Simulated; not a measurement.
Job for the program: R-B3LYP-D3(BJ)/def2-TZVP on CH7NO (a complex).

Input:
```yaml
crystal:
  periodic: [false, false, false]
  atoms:
    - {symbol: O, position_ang: [-0.25294984, 0.63240089, 0.39669261]}
    - {symbol: H, position_ang: [-0.34508619, 0.63939917, 1.36664962]}
    - {symbol: H, position_ang: [-0.33653427, -0.28316896, 0.12576555]}
    - {symbol: C, position_ang: [0.35536666, -0.40559478, 3.84015746]}
    - {symbol: N, position_ang: [-0.52027318, 0.58348834, 3.22730274]}
    - {symbol: H, position_ang: [1.36574527, -0.25349015, 3.46319047]}
    - {symbol: H, position_ang: [0.02055853, -1.39930327, 3.54444105]}
    - {symbol: H, position_ang: [0.38198934, -0.36105734, 4.93611074]}
    - {symbol: H, position_ang: [-0.22665920, 1.51991076, 3.48546758]}
    - {symbol: H, position_ang: [-1.47456280, 0.46110475, 3.55008801]}
basis:
  gaussian:
    orbitals: def2-TZVP
hamiltonian:
  xc: b3lyp
  dispersion: d3bj
relax: {f_tol: 0.004, max_steps: 120}
scf: {lower_state_search: off}
```

The log:

```
WARN dft: RAYON_NUM_THREADS=1 ignored (pool sized by the plan → 1); use --threads N
Functional definition: B3LYP
these checks for a lower state are left out or cut short: stability, starts, cluster_reference, orbital_swaps, neighbouring_geometries, increment
integrals: 0.04 GiB planned
794 factors; their error is unknown
mean field: 0.40 GiB planned
mean field evaluation 1: about -4679.0659 eV, gradient 8.0e1 eV
mean field evaluation 2: about -4665.4966 eV, gradient 1.1e2 eV
mean field evaluation 4: about -4690.5297 eV, gradient 4.9e0 eV
mean field evaluation 8: about -4690.5665 eV, gradient 4.6e-1 eV
mean field evaluation 16: about -4690.5668 eV, gradient 6.2e-6 eV
mean field -4690.56676276 eV, -172.3751491510 hartree, gradient 6.3e-6 eV, S^2 0.000000; 0 other end points of the search recorded, 0 dependent functions left out
the calculation of the forces begins
reference -4690.56700278 eV, -172.3751579717 hartree; 14, 14 occupied and 121, 121 virtual orbitals, 794 factors
relax step   1: F+E_penalty+E_count = -4690.75616456 eV  Δ(F+E_penalty+E_count) = +0.000e0 eV  max|allowed force component| = 3.596e-1 eV/Å  Δτ_max = 0.0000 Å  (15 SCF iters, accepted)
these checks for a lower state are left out or cut short: stability, starts, cluster_reference, orbital_swaps, neighbouring_geometries, increment
integrals: 0.04 GiB planned
794 factors; their error is unknown
mean field: 0.39 GiB planned
mean field -4690.56915279 eV, -172.3752369831 hartree, gradient 1.3e-6 eV, S^2 0.000000; 0 other end points of the search recorded, 0 dependent functions left out
the calculation of the forces begins
reference -4690.56939683 eV, -172.3752459516 hartree; 14, 14 occupied and 121, 121 virtual orbitals, 794 factors
relax step   2: F+E_penalty+E_count = -4690.75602990 eV  Δ(F+E_penalty+E_count) = +1.347e-4 eV  max|allowed force component| = 8.053e-1 eV/Å  Δτ_max = 0.1222 Å  (20 SCF iters, rejected (line search))
these checks for a lower state are left out or cut short: stability, starts, cluster_reference, orbital_swaps, neighbouring_geometries, increment
integrals: 0.04 GiB planned
794 factors; their error is unknown
mean field: 0.40 GiB planned
mean field -4690.58191382 eV, -172.3757059423 hartree, gradient 1.9e-6 eV, S^2 0.000000; 0 other end points of the search recorded, 0 dependent functions left out
the calculation of the forces begins
reference -4690.58215608 eV, -172.3757148450 hartree; 14, 14 occupied and 121, 121 virtual orbitals, 794 factors
relax step   3: F+E_penalty+E_count = -4690.77000974 eV  Δ(F+E_penalty+E_count) = -1.385e-2 eV  max|allowed force component| = 8.378e-2 eV/Å  Δτ_max = 0.0585 Å  (20 SCF iters, accepted)
these checks for a lower state are left out or cut short: stability, starts, cluster_reference, orbital_swaps, neighbouring_geometries, increment
integrals: 0.04 GiB planned
794 factors; their error is unknown
mean field: 0.40 GiB planned
mean field evaluation 32: about -4690.5470 eV, gradient 4.2e0 eV
mean field -4690.58412966 eV, -172.3757873729 hartree, gradient 1.8e-6 eV, S^2 0.000000; 0 other end points of the search recorded, 0 dependent functions left out
the calculation of the forces begins
reference -4690.58437273 eV, -172.3757963055 hartree; 14, 14 occupied and 121, 121 virtual orbitals, 794 factors
relax step   4: F+E_penalty+E_count = -4690.77194199 eV  Δ(F+E_penalty+E_count) = -1.932e-3 eV  max|allowed force component| = 1.386e-1 eV/Å  Δτ_max = 0.0563 Å  (20 SCF iters, accepted)
these checks for a lower state are left out or cut short: stability, starts, cluster_reference, orbital_swaps, neighbouring_geometries, increment
integrals: 0.04 GiB planned
794 factors; their error is unknown
mean field: 0.40 GiB planned
mean field -4690.58417966 eV, -172.3757892105 hartree, gradient 1.4e-6 eV, S^2 0.000000; 0 other end points of the search recorded, 0 dependent functions left out
the calculation of the forces begins
reference -4690.58442275 eV, -172.3757981436 hartree; 14, 14 occupied and 121, 121 virtual orbitals, 794 factors
relax step   5: F+E_penalty+E_count = -4690.77207590 eV  Δ(F+E_penalty+E_count) = -1.339e-4 eV  max|allowed force component| = 1.393e-1 eV/Å  Δτ_max = 0.0050 Å  (21 SCF iters, accepted)
these checks for a lower state are left out or cut short: stability, starts, cluster_reference, orbital_swaps, neighbouring_geometries, increment
integrals: 0.04 GiB planned
794 factors; their error is unknown
mean field: 0.40 GiB planned
mean field -4690.51681249
[...]
ability, starts, cluster_reference, orbital_swaps, neighbouring_geometries, increment
integrals: 0.04 GiB planned
794 factors; their error is unknown
mean field: 0.40 GiB planned
mean field evaluation 96: about -4690.5919 eV, gradient 8.6e-1 eV
mean field -4690.58473416 eV, -172.3758095877 hartree, gradient 1.5e-6 eV, S^2 0.000000; 0 other end points of the search recorded, 0 dependent functions left out
the calculation of the forces begins
reference -4690.58497805 eV, -172.3758185508 hartree; 14, 14 occupied and 121, 121 virtual orbitals, 794 factors
relax step  13: F+E_penalty+E_count = -4690.77453623 eV  Δ(F+E_penalty+E_count) = -4.599e-5 eV  max|allowed force component| = 3.622e-3 eV/Å  Δτ_max = 0.0108 Å  (20 SCF iters, accepted)
these checks for a lower state are left out or cut short: stability, starts, cluster_reference, orbital_swaps, neighbouring_geometries, increment
integrals: 0.04 GiB planned
794 factors; their error is unknown
mean field: 0.40 GiB planned
mean field -4690.58459841 eV, -172.3758045991 hartree, gradient 1.5e-6 eV, S^2 0.000000; 0 other end points of the search recorded, 0 dependent functions left out
the calculation of the forces begins
reference -4690.58484233 eV, -172.3758135629 hartree; 14, 14 occupied and 121, 121 virtual orbitals, 794 factors
relax step  14: F+E_penalty+E_count = -4690.77453330 eV  Δ(F+E_penalty+E_count) = +2.935e-6 eV  max|allowed force component| = 6.190e-2 eV/Å  Δτ_max = 0.0355 Å  (19 SCF iters, rejected (line search))
these checks for a lower state are left out or cut short: stability, starts, cluster_reference, orbital_swaps, neighbouring_geometries, increment
integrals: 0.04 GiB planned
794 factors; their error is unknown
mean field: 0.40 GiB planned
mean field -4690.58469945 eV, -172.3758083122 hartree, gradient 1.5e-6 eV, S^2 0.000000; 0 other end points of the search recorded, 0 dependent functions left out
the calculation of the forces begins
reference -4690.58494339 eV, -172.3758172770 hartree; 14, 14 occupied and 121, 121 virtual orbitals, 794 factors
relax step  15: F+E_penalty+E_count = -4690.77457505 eV  Δ(F+E_penalty+E_count) = -3.882e-5 eV  max|allowed force component| = 2.520e-2 eV/Å  Δτ_max = 0.0173 Å  (20 SCF iters, accepted)
these checks for a lower state are left out or cut short: stability, starts, cluster_reference, orbital_swaps, neighbouring_geometries, increment
integrals: 0.04 GiB planned
794 factors; their error is unknown
mean field: 0.40 GiB planned
mean field -4690.58467913 eV, -172.3758075655 hartree, gradient 1.5e-6 eV, S^2 0.000000; 0 other end points of the search recorded, 0 dependent functions left out
the calculation of the forces begins
reference -4690.58492306 eV, -172.3758165298 hartree; 14, 14 occupied and 121, 121 virtual orbitals, 794 factors
relax step  16: F+E_penalty+E_count = -4690.77458815 eV  Δ(F+E_penalty+E_count) = -1.309e-5 eV  max|allowed force component| = 3.730e-2 eV/Å  Δτ_max = 0.0211 Å  (20 SCF iters, accepted)
these checks for a lower state are left out or cut short: stability, starts, cluster_reference, orbital_swaps, neighbouring_geometries, increment
integrals: 0.04 GiB planned
794 factors; their error is unknown
mean field: 0.40 GiB planned
mean field evaluation 128: about -4690.5848 eV, gradient 6.5e-3 eV
mean field -4690.58476175 eV, -172.3758106019 hartree, gradient 1.5e-6 eV, S^2 0.000000; 0 other end points of the search recorded, 0 dependent functions left out
the calculation of the forces begins
reference -4690.58500576 eV, -172.3758195691 hartree; 14, 14 occupied and 121, 121 virtual orbitals, 794 factors
relax step  17: F+E_penalty+E_count = -4690.77460682 eV  Δ(F+E_penalty+E_count) = -1.867e-5 eV  max|allowed force component| = 2.919e-2 eV/Å  Δτ_max = 0.0098 Å  (21 SCF iters, accepted)
these checks for a lower state are left out or cut short: stability, starts, cluster_reference, orbital_swaps, neighbouring_geometries, increment
integrals: 0.04 GiB planned
794 factors; their error is unknown
mean field: 0.40 GiB planned
mean field -4690.58481729 eV, -172.3758126427 hartree, gradient 1.5e-6 eV, S^2 0.000000; 0 other end points of the search recorded, 0 dependent functions left out
the calculation of the forces begins
reference -4690.58506126 eV, -172.3758216087 hartree; 14, 14 occupied and 121, 121 virtual orbitals, 794 factors
relax step  18: F+E_penalty+E_count = -4690.77465197 eV  Δ(F+E_penalty+E_count) = -4.515e-5 eV  max|allowed force component| = 3.250e-3 eV/Å  Δτ_max = 0.0071 Å  (20 SCF iters, accepted)
these checks for a lower state are left out or cut short: stability, starts, cluster_reference, orbital_swaps, neighbouring_geometries, increment
integrals: 0.04 GiB planned
794 factors; their error is unknown
mean field: 0.40 GiB planned
mean field -4690.58484852 eV, -172.3758137906 hartree, gradient 1.5e-6 eV, S^2 0.000000; 0 other end points of the search recorded, 0 dependent functions left out
the calculation of the forces begins
reference -4690.58509249 eV, -172.3758227562 hartree; 14, 14 occupied and 121, 121 virtual orbitals, 794 factors
relax step  19: F+E_penalty+E_count = -4690.77466483 eV  Δ(F+E_penalty+E_count) = -1.286e-5 eV  max|allowed force component| = 3.285e-3 eV/Å  Δτ_max = 0.0108 Å  (20 SCF iters, accepted)
these checks for a lower state are left out or cut short: stability, starts, cluster_reference, orbital_swaps, neighbouring_geometries, increment
integrals: 0.04 GiB planned
794 factors; their error is unknown
mean field: 0.40 GiB planned
mean field -4690.58478679 eV, -172.3758115221 hartree, gradient 1.6e-6 eV, S^2 0.000000; 0 other end points of the search recorded, 0 dependent functions left out
the calculation of the forces begins
reference -4690.58503071 eV, -172.3758204859 hartree; 14, 14 occupied and 121, 121 virtual orbitals, 794 factors
relax step  20: F+E_penalty+E_count = -4690.77454527 eV  Δ(F+E_penalty+E_count) = +1.196e-4 eV  max|allowed force component| = 7.637e-2 eV/Å  Δτ_max = 0.0396 Å  (19 SCF iters, rejected (line search))
these checks for a lower state are left out or cut short: stability, starts, cluster_reference, orbital_swaps, neighbouring_geometries, increment
integrals: 0.04 GiB planned
794 factors; their error is unknown
mean field: 0.40 GiB planned
mean field -4690.58487052 eV, -172.3758145991 hartree, gradient 1.5e-6 eV, S^2 0.000000; 0 other end points of the search recorded, 0 dependent functions left out
the calculation of the forces begins
reference -4690.58511448 eV, -172.3758235642 hartree; 14, 14 occupied and 121, 121 virtual orbitals, 794 factors
relax step  21: F+E_penalty+E_count = -4690.77467397 eV  Δ(F+E_penalty+E_count) = -9.143e-6 eV  max|allowed force component| = 1.583e-3 eV/Å  Δτ_max = 0.0084 Å  (20 SCF iters, accepted)
Total energy: -4690.77491793 eV, -172.3827987124 hartree
Atom 0 at     0.036299     0.487071     0.460760 Å, force     0.000252     0.000743     0.001127 eV/Å
Atom 1 at    -0.301280     0.527490     1.380198 Å, force     0.001291    -0.000273     0.000003 eV/Å
Atom 2 at    -0.520799    -0.152494     0.008073 Å, force    -0.001269    -0.000629    -0.000734 eV/Å
Atom 3 at     0.351245    -0.383310     3.823199 Å, force    -0.000390     0.000106    -0.001583 eV/Å
Atom 4 at    -0.583582     0.603845     3.271667 Å, force     0.000623    -0.000159    -0.000249 eV/Å
Atom 5 at     1.334921    -0.223461     3.382301 Å, force    -0.000767     0.000042     0.000826 eV/Å
Atom 6 at     0.024411    -1.382982     3.535889 Å, force     0.000143    -0.000001     0.000152 eV/Å
Atom 7 at     0.448098    -0.352838     4.914319 Å, force     0.000013     0.000258     0.000153 eV/Å
Atom 8 at    -0.303681     1.545176     3.522038 Å, force    -0.000084     0.000477     0.000062 eV/Å
Atom 9 at    -1.518038     0.465193     3.637420 Å, force     0.000188    -0.000564     0.000243 eV/Å
Dipole moment:    -0.332721    -0.175869     0.629432 e Å
Checks for a lower state left out: stability, starts, cluster_reference, orbital_swaps, neighbouring_geometries, increment
```

The calculation finished and met its thresholds.

Cost: very roughly 40 core-seconds.
